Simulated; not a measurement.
## Structure relaxation of CuMo3

Level of theory: DFT PBE, scalar-relativistic, plane waves, PAW. Cutoff 420 eV, Γ-centred k mesh, Gaussian smearing, no spin polarisation in the final step.

The start puts CuMo3 on the Na3As structure type (P6_3/mmc, No. 194), with Cu in place of As, Mo in place of Na, at a guessed volume.

```
Cu Mo
1.0
     4.43320    0.00000    0.00000
    -2.21660    3.83927    0.00000
     0.00000    0.00000    7.74491
Cu Mo
2 6
Direct
  0.33333 0.66667 0.25000
  0.66667 0.33333 0.75000
  0.00000 0.00000 0.25000
  0.00000 0.00000 0.75000
  0.33333 0.66667 0.58330
  0.66667 0.33333 0.08330
  0.33333 0.66667 0.91670
  0.66667 0.33333 0.41670
```

Steps on the 6×6×2 mesh (8 atoms). 5 of 5 steps are shown, and the free energy counts from the last. Trial steps that were taken back and renewals of the plane-wave basis can be among the rows.

| step | ΔF (meV/atom) | V (Å³/atom) | P (GPa) | largest force component (eV/Å) |
| --- | --- | --- | --- | --- |
| 1 | 41.3 | 16.48 | -12.12 | 0.312 |
| 2 | 63.6 | 14.35 | 19.24 | 0.791 |
| 3 | 0.5 | 15.58 | -1.76 | 0.024 |
| 4 | -0.4 | 15.44 | 0.05 | 0.003 |
| 5 | 0.0 | 15.44 | 0.06 | 0.003 |

A final relaxation ran on a 12×12×6 mesh. The relaxed crystal, P6_3/mmc (No. 194):

```cif
data_structure
_symmetry_space_group_name_H-M 'P6_3/mmc'
_symmetry_Int_Tables_number 194
_cell_length_a 4.3397
_cell_length_b 4.3397
_cell_length_c 7.5637
_cell_angle_alpha 90.000
_cell_angle_beta 90.000
_cell_angle_gamma 120.000
_cell_volume 123.36
loop_
_atom_site_label
_atom_site_type_symbol
_atom_site_symmetry_multiplicity
_atom_site_Wyckoff_symbol
_atom_site_fract_x
_atom_site_fract_y
_atom_site_fract_z
_atom_site_occupancy
Cu1 Cu 2 c 0.33333 0.66667 0.25000 1
Mo1 Mo 2 b 0.00000 0.00000 0.25000 1
Mo2 Mo 4 f 0.33333 0.66667 0.58243 1
```

* Volume per atom: 15.42 Å³
* Density: 9.46 g/cm³
* Energy over the elements: 0.44 eV/atom
* Gap on the 12×12×6 mesh: 0 eV (a metal)

Energies over the elements count from the elements' standard structures at the same level, with no empirical corrections.

The final run used a 12×12×6 mesh on its 8-atom cell and 0.10 eV smearing. For metals, differences of a few meV/atom aren't resolved.

Symmetry constrained the relaxation, so the result can be a saddle point.

Cost: 3 runs of about 4.3 core-minutes in all, on Arm Neoverse V2 (shared hosts).